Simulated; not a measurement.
We consider rock-salt SrTe, described by PBEsol (PAW).

Run with plane-wave cutoff 520 eV, 10×10×10 k mesh, scalar-relativistic PAW data made under PBE.

The cell has the measured lattice: a = b = c = 6.640 Å, α = β = γ = 90.00°.

### Question
What does this level give for the elastic constant C11, Young modulus, polycrystal shear modulus (Hill average), elastic constant C12, Voigt–Reuss–Hill bulk modulus and elastic constant C44?

### Answer

- elastic constant C11: 80.4 GPa
- Young modulus: 52.4 GPa
- polycrystal shear modulus (Hill average): 21.2 GPa
- elastic constant C12: 10.0 GPa
- Voigt–Reuss–Hill bulk modulus: 33.5 GPa
- elastic constant C44: 14.9 GPa

Note: the cell isn't this level's own, so it is under some stress, which shifts stiffness and frequencies.

Elastic constants are with the ions relaxed.

Spin–orbit coupling is not included.

The computed numbers hold no vibrational or temperature effects.
